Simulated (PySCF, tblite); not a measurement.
**C₄H₉NO: dynamics, then NMR shifts on frames**

How do NMR shifts of C₄H₉NO (`[H]/N=C(\C)COC`) change as the atoms move?

Computed with tblite 0.8.0 and PySCF 2.14.0, with density-fitted response routines of our own, on a single molecule in the gas phase. Atoms count from 0, in the outputs and in this text.

## Step 1: The molecule as given

15 atoms, charge 0, multiplicity 1; geometry from: GFN2-xTB.

Bonds of the start (Å): C0–O1 1.41, O1–C2 1.41, C2–C3 1.51, C3–C4 1.50, C3–N5 1.26, C0–H6 1.10, C0–H7 1.09, C0–H8 1.10, C2–H9 1.10, C2–H10 1.09, C4–H11 1.09, C4–H12 1.09, C4–H13 1.09, N5–H14 1.02.

## Step 2: Thermal motion with GFN2-xTB

The job: settings as JSON, then the geometry in Å.

```
{"job": {"kind": "md", "xc": "GFN2-xTB", "basis": "xTB", "temperature": 400, "steps": 2000, "every": 50, "frames": 5}, "charge": 0, "multiplicity": 1}
C      1.904897     0.776986    -0.241605
O      1.281469    -0.380519    -0.742504
C      0.462171    -1.024819     0.207473
C     -0.821030    -0.270399     0.488618
C     -1.655431     0.030841    -0.721544
N     -1.076883     0.024304     1.683513
H      1.171674     1.523983     0.082158
H      2.503544     1.182010    -1.055401
H      2.554471     0.536636     0.608181
H      0.998382    -1.178777     1.152753
H      0.213705    -1.995883    -0.231885
H     -2.212508    -0.864565    -0.997552
H     -2.362465     0.835371    -0.527010
H     -1.010246     0.294235    -1.556879
H     -1.956164     0.518586     1.829772
```

Method: GFN2-xTB Langevin dynamics, gas phase.

The run is started by

```sh
> OMP_NUM_THREADS=1 python probes_run.py task.json out
```

The driver reads the jobs from task.json and runs them one after another.

Standard output:

```text
t/fs     T/K      E/eV
    0.0   319.0   -547.05108
   25.0   258.4   -546.69795
   50.0   217.8   -546.54330
   75.0   184.9   -546.61723
  100.0   292.7   -546.65921
  125.0   320.7   -546.62040
  150.0   255.8   -546.47745
  175.0   297.0   -546.37795
  200.0   363.7   -546.28659
  225.0   354.3   -546.36589
  250.0   371.4   -546.42652
  275.0   378.5   -546.47840
  300.0   293.4   -546.32573
  325.0   407.2   -546.36127
  350.0   388.2   -546.00157
  375.0   427.3   -546.46326
  400.0   500.2   -546.38487
  425.0   354.3   -546.19342
  450.0   296.8   -546.35590
  475.0   504.3   -546.48373
  500.0   511.1   -546.26257
  525.0   388.0   -546.19948
  550.0   310.2   -546.26848
  575.0   381.7   -546.22427
  600.0   500.8   -546.38187
  625.0   500.1   -546.33027
  650.0   483.4   -546.39181
  675.0   563.7   -546.48454
  700.0   453.5   -546.36195
  725.0   465.4   -546.42565
  750.0   328.0   -546.18955
  775.0   417.1   -546.50015
  800.0   309.3   -546.47847
  825.0   370.0   -546.59771
  850.0   334.2   -546.49165
  875.0   359.8   -546.36264
  900.0   508.8   -546.37244
  925.0   489.3   -546.15451
  950.0   445.9   -545.98729
  975.0   367.4   -546.12540
 1000.0   368.1   -546.22303
```

Distance from the start (root mean square after alignment): 0 fs 0.00 Å, 200 fs 0.32 Å, 400 fs 0.50 Å, 600 fs 0.79 Å, 800 fs 0.89 Å, 1000 fs 0.89 Å.

Positions (Å) and forces (eV/Å) at 1000 fs:

```xyz
15

C     2.169    0.414    0.767   -0.864    1.064   -0.786
O     1.335    0.714   -0.444    0.734   -0.238    1.764
C     0.333   -0.232   -0.673   -0.386   -1.807   -1.025
C    -0.806   -0.371    0.324   -0.401   -2.490    1.506
C    -1.207    0.905    1.047   -1.229   -0.914   -2.621
N    -1.244   -1.576    0.619    2.275    3.107   -2.079
H     1.593   -0.243    1.387   -0.083   -0.813    0.211
H     2.296    1.325    1.440    0.149   -0.689   -1.403
H     3.120   -0.034    0.433   -0.456    0.371    0.293
H     0.733   -1.316   -0.817   -0.235    1.472    0.208
H    -0.143    0.021   -1.660    0.479    0.070    0.645
H    -0.288    1.412    1.014    0.764    1.186    0.987
H    -1.856    1.432    0.285    0.333   -0.269    0.920
H    -1.768    0.734    1.956    0.386    0.217    0.105
H    -1.940   -1.491    1.299   -1.463   -0.268    1.275
```

## Step 3: Nuclear shieldings: 250 fs, PBE0/pcSseg-1

The job: settings as JSON, then the geometry in Å.

```
{"job": {"kind": "nmr", "xc": "PBE0", "basis": "pcSseg-1", "pop": false}, "charge": 0, "multiplicity": 1}
C      1.500100     0.798000    -0.464500
O      0.907200    -0.275700    -1.221500
C      0.244600    -1.104200    -0.265000
C     -0.984600    -0.460500     0.353800
C     -1.963200     0.280900    -0.489900
N     -0.954800    -0.465200     1.631600
H      0.740700     1.384300     0.057700
H      1.983400     1.526800    -1.237900
H      2.181100     0.422700     0.221200
H      0.955600    -1.472900     0.413100
H     -0.142000    -1.942600    -0.934700
H     -2.044200    -0.012600    -1.524500
H     -2.961700     0.047600    -0.071800
H     -1.734800     1.304800    -0.531900
H     -1.595000     0.165400     2.083800
```

Method: GIAO PBE0/pcSseg-1 NMR shielding, non-relativistic, gas phase.

Standard output:

```text
coarse grid: 12072 points
cycle   1  E = -287.2632602525  dE =  6.216e-01  |g| = 6.258e-01  |ddm| = 3.265e+00
cycle   2  E = -287.1640148833  dE =  9.925e-02  |g| = 9.607e-01  |ddm| = 1.425e+00
cycle   3  E = -287.3411863212  dE = -1.772e-01  |g| = 1.199e-01  |ddm| = 8.910e-01
cycle   4  E = -287.3440416853  dE = -2.855e-03  |g| = 5.208e-02  |ddm| = 1.230e-01
cycle   5  E = -287.3445899011  dE = -5.482e-04  |g| = 1.892e-02  |ddm| = 5.500e-02
cycle   6  E = -287.3446565963  dE = -6.670e-05  |g| = 4.357e-03  |ddm| = 1.806e-02
cycle   7  E = -287.3446603602  dE = -3.764e-06  |g| = 4.054e-04  |ddm| = 3.658e-03
final grid: 115384 points
cycle   8  E = -287.3893879636  dE = -2.537e-05  |g| = 1.211e-02  |ddm| = 2.688e-02
cycle   9  E = -287.3893571480  dE =  3.082e-05  |g| = 1.794e-02  |ddm| = 2.097e-02
cycle  10  E = -287.3894161063  dE = -5.896e-05  |g| = 1.720e-03  |ddm| = 1.311e-02
cycle  11  E = -287.3894167513  dE = -6.451e-07  |g| = 2.451e-04  |ddm| = 1.657e-03
cycle  12  E = -287.3894167572  dE = -5.843e-09  |g| = 1.871e-04  |ddm| = 3.119e-04
cycle  13  E = -287.3894167645  dE = -7.293e-09  |g| = 3.695e-05  |ddm| = 1.631e-04
cycle  14  E = -287.3894167648  dE = -3.018e-10  |g| = 4.524e-06  |ddm| = 3.979e-05
converged SCF energy = -287.3894167648

GIAO shielding tensors (ppm)
atom      isotropic    diamagn.    paramagn.     s11        s22        s33       span
  0 C      123.653     247.633    -123.980     92.631    100.036    178.291     85.660
  1 O      304.402     395.486     -91.084    269.412    310.514    333.281     63.869
  2 C      102.051     244.015    -141.964     79.541     97.339    129.273     49.732
  3 C       -1.871     256.781    -258.652   -114.334    -15.524    124.245    238.579
  4 C      168.160     248.951     -80.792    152.069    156.940    195.470     43.402
  5 N     -112.098     323.938    -436.036   -439.483   -113.157    216.347    655.830
  6 H       28.561      32.432      -3.870     24.523     28.315     32.846      8.323
  7 H       26.651      27.199      -0.548     23.073     24.341     32.538      9.465
  8 H       29.602      31.781      -2.179     26.302     27.192     35.314      9.012
  9 H       28.513      32.055      -3.541     24.811     28.233     32.496      7.685
 10 H       26.311      28.512      -2.202     23.467     25.051     30.414      6.947
 11 H       29.784      30.258      -0.474     25.914     29.025     34.413      8.499
 12 H       29.504      28.172       1.332     25.436     28.132     34.944      9.508
 13 H       30.646      31.436      -0.790     27.609     29.001     35.329      7.720
 14 H       20.563      33.356     -12.792     10.171     25.157     26.362     16.191
```

Wall time 38 s (1 thread of Intel Xeon at 2.50GHz, shared host); peak memory 0.71 GiB.

Shifts follow as δ = σ(reference) − σ, with reference shieldings (ppm) from runs at the same level and on the same kind of geometry: ¹H TMS 31.72, ¹³C TMS 186.9, ¹⁵N NH3 267.7, ¹⁷O H2O 336.1. The references are single molecules in the gas phase, so shifts against H2O, NH3, PH3, H3PO4 or CFCl3 are not on the usual liquid scales and can be off by tens of ppm. Each atom is listed at this fixed geometry, with no averaging over motion; a spectrum would average atoms that exchange fast.

```
atoms                          environment  σ (ppm)  δ (ppm)
   C3              carbon bonded to 2 C, N     -1.9    188.8
   C2           carbon bonded to C, O, 2 H    102.1     84.9
   C0              carbon bonded to O, 3 H    123.7     63.3
   C4              carbon bonded to C, 3 H    168.2     18.8
  H14   hydrogen on a nitrogen bonded to C    20.56    11.15
  H10  hydrogen on a carbon bonded to C, O    26.31     5.41
   H7     hydrogen on a carbon bonded to O    26.65     5.07
   H9  hydrogen on a carbon bonded to C, O    28.51     3.20
   H6     hydrogen on a carbon bonded to O    28.56     3.16
  H12     hydrogen on a carbon bonded to C    29.50     2.21
   H8     hydrogen on a carbon bonded to O    29.60     2.11
  H11     hydrogen on a carbon bonded to C    29.78     1.93
  H13     hydrogen on a carbon bonded to C    30.65     1.07
   O1                 oxygen bonded to 2 C    304.4     31.7
   N5              nitrogen bonded to C, H   -112.1    379.8
```

## Step 4: NMR shieldings: 425 fs, PBE0/pcSseg-1

The job: settings as JSON, then the geometry in Å.

```
{"job": {"kind": "nmr", "xc": "PBE0", "basis": "pcSseg-1", "pop": false}, "charge": 0, "multiplicity": 1}
C      1.361000     1.216600    -0.589700
O      0.834700     0.041100    -1.110600
C      0.671600    -0.972100    -0.215200
C     -0.607600    -0.787500     0.638200
C     -1.782100     0.098900     0.332900
N     -0.571000    -1.636500     1.573500
H      0.794100     1.761800     0.147300
H      1.404600     1.906700    -1.415200
H      2.270600     0.939400    -0.144100
H      1.488400    -1.033800     0.503200
H      0.572600    -2.026400    -0.759600
H     -2.509100    -0.195900    -0.423400
H     -2.399400     0.103500     1.306000
H     -1.471500     1.130800     0.272500
H     -1.446100    -1.812200     2.073200
```

Level: GIAO PBE0/pcSseg-1 NMR shielding, non-relativistic, gas phase.

Standard output:

```text
coarse grid: 12072 points
cycle   1  E = -287.2548519489  dE =  7.103e-01  |g| = 6.398e-01  |ddm| = 3.291e+00
cycle   2  E = -287.1607080490  dE =  9.414e-02  |g| = 9.533e-01  |ddm| = 1.493e+00
cycle   3  E = -287.3356185307  dE = -1.749e-01  |g| = 1.226e-01  |ddm| = 9.365e-01
cycle   4  E = -287.3384978245  dE = -2.879e-03  |g| = 5.763e-02  |ddm| = 1.349e-01
cycle   5  E = -287.3391861965  dE = -6.884e-04  |g| = 1.540e-02  |ddm| = 6.349e-02
cycle   6  E = -287.3392298453  dE = -4.365e-05  |g| = 3.855e-03  |ddm| = 1.582e-02
cycle   7  E = -287.3392328085  dE = -2.963e-06  |g| = 3.918e-04  |ddm| = 3.115e-03
final grid: 115384 points
cycle   8  E = -287.3834475597  dE = -3.310e-05  |g| = 1.073e-02  |ddm| = 2.725e-02
cycle   9  E = -287.3834336317  dE =  1.393e-05  |g| = 1.404e-02  |ddm| = 1.715e-02
cycle  10  E = -287.3834700956  dE = -3.646e-05  |g| = 1.406e-03  |ddm| = 1.046e-02
cycle  11  E = -287.3834705147  dE = -4.191e-07  |g| = 2.367e-04  |ddm| = 1.513e-03
cycle  12  E = -287.3834705205  dE = -5.800e-09  |g| = 1.780e-04  |ddm| = 3.286e-04
cycle  13  E = -287.3834705272  dE = -6.714e-09  |g| = 3.080e-05  |ddm| = 1.534e-04
cycle  14  E = -287.3834705274  dE = -1.960e-10  |g| = 4.538e-06  |ddm| = 3.452e-05
converged SCF energy = -287.3834705274

GIAO shielding tensors (ppm)
atom      isotropic    diamagn.    paramagn.     s11        s22        s33       span
  0 C      131.485     245.377    -113.891    100.068    104.089    190.299     90.230
  1 O      323.396     396.409     -73.013    294.843    321.590    353.755     58.912
  2 C       99.838     244.904    -145.065     77.369     79.448    142.699     65.330
  3 C       -4.974     253.497    -258.471   -115.772    -14.609    115.460    231.232
  4 C      157.123     246.711     -89.588    129.992    152.449    188.927     58.935
  5 N     -108.685     318.775    -427.460   -434.957    -83.655    192.557    627.514
  6 H       28.947      31.825      -2.878     25.155     28.078     33.608      8.452
  7 H       28.097      29.067      -0.970     24.121     25.806     34.363     10.242
  8 H       29.531      30.196      -0.665     24.764     27.970     35.859     11.095
  9 H       27.554      31.156      -3.602     24.685     26.795     31.183      6.498
 10 H       25.226      27.091      -1.865     21.211     24.925     29.543      8.332
 11 H       28.882      28.572       0.311     25.419     26.906     34.322      8.903
 12 H       28.775      28.689       0.085     25.745     27.650     32.929      7.185
 13 H       29.650      30.723      -1.072     25.258     30.226     33.468      8.210
 14 H       20.761      32.025     -11.264     11.002     25.175     26.107     15.105
```

Run time: 36 s. Hardware: 1 thread of Intel Xeon at 2.50GHz, shared host; peak memory 0.73 GiB.

In short: δ C3 191.9, C2 87.1, C0 55.4, C4 29.8, H14 10.96, H10 6.49 ppm.

(Continued in part 2 of 2.)
